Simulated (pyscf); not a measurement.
PySCF, gas phase, ωB97X-D3(BJ)/def2-SVP geometries.

Task: For H₃C–O–AlH–O• -> [O=Al]• + H₃C–OH, a 1,1-elimination (doublet surface; Al–O, Al–H broken, H–O formed), PBE/def2-TZVP gives ΔE‡ = 1.52 eV and ΔE = +1.19 eV (zero: the reactant's lowest minimum found). In which direction and how far do PBE0-D3(BJ)/def2-TZVP, M06-2X/def2-TZVP, ωB97M-D3(BJ)/def2-TZVP move these?

Result: PBE0-D3(BJ): ΔE‡ = 2.08 eV, ΔE = +1.65 eV; M06-2X: ΔE‡ = 2.30 eV, ΔE = +1.77 eV; ωB97M-D3(BJ): ΔE‡ = 2.26 eV, ΔE = +1.71 eV. PBE's barrier lies under all of them, by 0.56 to 0.78 eV. Its reaction energy lies under all of them, by 0.46 to 0.58 eV. Low barriers are usual for a GGA, whose delocalisation error favours stretched bonds. On the product side the descent ends in an adduct with a Al–O contact, 0.95 eV under the separated species and 1.38 eV under the saddle at ωB97X-D3(BJ)/def2-TZVP. What is counted as broken (Al–O) persists as a longer contact in the product adduct; parting that adduct is a step of its own. At ωB97X-D3(BJ)/def2-TZVP the barrier from the zero used here is 2.35 eV. H₃C–O–AlH–O• lies 1.46 eV over its isomer [H₃C–O–Al–OH]• (electronic energy, ωB97M-D3(BJ)/def2-TZVP). This is the saddle that the search found; another between the same sides may lie lower. The term symbol of open-shell O=Al was not checked; spin-orbit terms are left out.
